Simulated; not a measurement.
# C3H3NO: geometry optimisation in Python

What geometry does C3H3NO take? Aim: a geometry optimisation, for C3H3NO, run from a script. SMILES: C=CN=C=O.

All numbers are computed with an electronic-structure code through its Python package. Level of theory: CAM-B3LYP/def2-SVP.

### 1 The system

Bond lengths: C1–C2 1.337 Å, C2–N3 1.370 Å, N3–C4 1.174 Å, C4–O5 1.176 Å, C1–H6 1.085 Å, C1–H7 1.084 Å, C2–H8 1.093 Å. Angles: C1–C2–N3 121.4°, C1–C2–H8 118.4°, N3–C2–H8 120.2°, C2–C1–H6 121.1°, C2–C1–H7 121.0°, H6–C1–H7 117.9°, C2–N3–C4 113.1°, N3–C4–O5 179.5°.

No structure file is read: the coordinates are typed or built in the script.

### 2 The script

Input file run_opt.py:

```python
# -*- coding: utf-8 -*-
"""Geometry optimisation of C3H3NO."""

import itertools

import dft as az
from ase.data import atomic_numbers, covalent_radii
import numpy as np


def main():
    c3h3no = (
        az.Crystal.molecule()
        .atom("C", (-1.4469, 0.2319, -0.2464))
        .atom("C", (-0.2121, -0.058, 0.1775))
        .atom("N", (0.8864, 0.1831, -0.6043))
        .atom("C", (1.8947, -0.1266, -0.0885))
        .atom("O", (2.899, -0.4403, 0.4372))
        .atom("H", (-1.6153, 0.6683, -1.2259))
        .atom("H", (-2.312, 0.0381, 0.3782))
        .atom("H", (-0.0939, -0.4965, 1.172))
    )

    job = (
        c3h3no.calculation()
        .basis(gaussian="def2-SVP")
        .functional("CAM-B3LYP")
        .accuracy("medium")  # preset for grids and thresholds
    )
    symbols = [site.symbol for site in c3h3no.cartesian_sites]
    start = np.array([site.position_ang for site in c3h3no.cartesian_sites], dtype=float)
    def progress(event):
        if event["event"] == "relax_step":
            row = event["data"]
            print(f"step {row['step']:3d}  E = {row['lagrangian_ev']:.6f} eV  largest force component {row['allowed_force_max_ev_ang']:.4f} eV/A")


    summary = job.relax(force_tolerance=0.01).session().plan().execute(on_event=progress).report
    end = np.array(summary["positions_ang"])

    print("reference energy %16.6f eV" % summary["reference_energy_ev"])
    print("total energy     %16.6f eV" % summary["free_energy_ev"])
    print("occupied orbitals outside the frozen core (up, down):", summary["n_occupied"], " frozen:", summary["n_frozen"], " virtual:", summary["n_virtual"])

    # pairs closer than 1.2 times the sum of covalent radii, before or after
    radius = [covalent_radii[atomic_numbers[s]] for s in symbols]
    span = lambda where, i, j: np.linalg.norm(where[i] - where[j])
    bonded = [(i, j) for i, j in itertools.combinations(range(len(symbols)), 2) if min(span(start, i, j), span(end, i, j)) < 1.2 * (radius[i] + radius[j])]
    print("pair        before    after (A)")
    for i, j in bonded:
        print(f"{symbols[i]}{i}-{symbols[j]}{j}".ljust(10), f"{span(start, i, j):8.4f} {span(end, i, j):8.4f}")
    for first, second in list(itertools.combinations(bonded, 2)):
        shared = set(first) & set(second)
        if shared and symbols[(j := shared.pop())] != "H":
            i, k = sorted((set(first) | set(second)) - {j})
            u, v = end[i] - end[j], end[k] - end[j]
            angle = np.degrees(np.arccos(np.clip(u @ v / np.linalg.norm(u) / np.linalg.norm(v), -1, 1)))
            print(f"final angle {symbols[i]}{i}-{symbols[j]}{j}-{symbols[k]}{k}: {angle:.2f} deg")

    charges = summary["charge_distribution"]
    dipole = np.array(charges["dipole_moment_e_ang"]) * 4.803205
    print("dipole (D): {:.3f} {:.3f} {:.3f}, length {:.3f}".format(*dipole, np.linalg.norm(dipole)))
    print("atom  Mulliken   Lowdin")
    for symbol, m, l in zip(symbols, charges["mulliken_charges_e"], charges["lowdin_charges_e"]):
        print(f"{symbol:4s} {m:9.3f} {l:8.3f}")


if __name__ == "__main__":
    main()
```

### 3 What the engine is handed

The package turns the script's settings into the engine's input:

```yaml
crystal:
  periodic: [false, false, false]
  atoms:
    - { symbol: C, position_ang: [-1.4469, 0.2319, -0.2464] }
    - { symbol: C, position_ang: [-0.2121, -0.058, 0.1775] }
    - { symbol: "N", position_ang: [0.8864, 0.1831, -0.6043] }
    - { symbol: C, position_ang: [1.8947, -0.1266, -0.0885] }
    - { symbol: O, position_ang: [2.899, -0.4403, 0.4372] }
    - { symbol: H, position_ang: [-1.6153, 0.6683, -1.2259] }
    - { symbol: H, position_ang: [-2.312, 0.0381, 0.3782] }
    - { symbol: H, position_ang: [-0.0939, -0.4965, 1.172] }
accuracy: medium
basis:
  gaussian:
    orbitals: def2-SVP
hamiltonian:
  xc: cam_b3lyp
relax:
  f_tol: 0.01
```

### 4 The run

Command:

```
$ python run_opt.py
```

Standard output:

```text
step   1  E = -6687.421945 eV  largest force component 6.1987 eV/A
step   2  E = -6687.698211 eV  largest force component 1.3391 eV/A
step   3  E = -6687.783430 eV  largest force component 0.9267 eV/A
step   4  E = -6687.844187 eV  largest force component 0.9182 eV/A
step   5  E = -6687.906081 eV  largest force component 0.6925 eV/A
step   6  E = -6687.918415 eV  largest force component 0.2723 eV/A
step   7  E = -6687.920400 eV  largest force component 0.1047 eV/A
step   8  E = -6687.920973 eV  largest force component 0.0447 eV/A
step   9  E = -6687.921145 eV  largest force component 0.0675 eV/A
step  10  E = -6687.921136 eV  largest force component 0.0984 eV/A
step  11  E = -6687.921185 eV  largest force component 0.0036 eV/A
reference energy     -6687.921282 eV
total energy         -6687.921282 eV
occupied orbitals outside the frozen core (up, down): [18, 18]  frozen: 0  virtual: [67, 67]
pair        before    after (A)
C0-C1        1.3373   1.3310
C0-H5        1.0855   1.0914
C0-H6        1.0845   1.0902
C1-N2        1.3697   1.3847
C1-H7        1.0933   1.0955
N2-C3        1.1742   1.1979
C3-O4        1.1762   1.1676
final angle C1-C0-H5: 121.28 deg
final angle C1-C0-H6: 119.96 deg
final angle C0-C1-N2: 123.14 deg
final angle C0-C1-H7: 121.20 deg
final angle H5-C0-H6: 118.76 deg
final angle N2-C1-H7: 115.66 deg
final angle C1-N2-C3: 146.53 deg
final angle N2-C3-O4: 174.84 deg
dipole (D): -2.076 -0.119 0.694, length 2.192
atom  Mulliken   Lowdin
C       -0.027   -0.013
C        0.041   -0.019
N       -0.085    0.041
C        0.083   -0.168
O       -0.119    0.121
H        0.038    0.013
H        0.038    0.014
H        0.030    0.012
```

Wall time 39 s (1 thread of Arm Neoverse V1, shared host); peak memory 0.25 GiB.

Lines on the test bed's own set-up are left out of the output.

A comment line of the script is reworded here; the code is as run.

### 5 What the engine kept of the run

From the engine's report, whether the script printed it or not:

```tsv
item	value
SCF cycles in all	102
orbitals	85
total energy (eV)	-6687.92128
```

### 6 How the relaxation went

Relaxation path:

| step | energy from step 1 (eV) | largest force component (eV/Å) |
| --- | --- | --- |
| 1 | 0.0000 | 6.1987 |
| 2 | -0.2763 | 1.3391 |
| 3 | -0.3615 | 0.9267 |
| 4 | -0.4222 | 0.9182 |
| 5 | -0.4841 | 0.6925 |
| 6 | -0.4965 | 0.2723 |
| 7 | -0.4985 | 0.1047 |
| 8 | -0.4990 | 0.0447 |
| 9 | -0.4992 | 0.0675 |
| 10 | -0.4992 | 0.0984 |
| 11 | -0.4992 | 0.0036 |

Step 1 is the start. Step 10 was tried and not accepted.

Before: Bond lengths: C1–C2 1.337 Å, C2–N3 1.370 Å, N3–C4 1.174 Å, C4–O5 1.176 Å, C1–H6 1.085 Å, C1–H7 1.084 Å, C2–H8 1.093 Å. Angles: C1–C2–N3 121.4°, C1–C2–H8 118.4°, N3–C2–H8 120.2°, C2–C1–H6 121.1°, C2–C1–H7 121.0°, H6–C1–H7 117.9°, C2–N3–C4 113.1°, N3–C4–O5 179.5°.

After: Bond lengths: C1–C2 1.331 Å, C2–N3 1.385 Å, N3–C4 1.198 Å, C4–O5 1.168 Å, C1–H6 1.091 Å, C1–H7 1.090 Å, C2–H8 1.095 Å. Angles: C1–C2–N3 123.1°, C1–C2–H8 121.2°, N3–C2–H8 115.7°, C2–C1–H6 121.3°, C2–C1–H7 120.0°, H6–C1–H7 118.8°, C2–N3–C4 146.5°, N3–C4–O5 174.8°.

### 7 Summary of results

| quantity | value |
| --- | --- |
| total energy | -6687.9213 eV |
| dipole moment | 2.19 D |
| moves of the relaxation | 9 |
| energy gained | 0.499 eV |
| last largest force component | 0.0036 eV/Å |

**Reading.** After 9 moves the largest shift is 0.594 Å, of atom 5 (O). Caveats:
- The end point is the stationary point reached from this start; no frequency run checks that it is a minimum, and the basis set is modest.
- The Löwdin charges here are taken after orthogonalising the functions within each atom; they differ from plain Löwdin charges, and their signs can be unphysical.
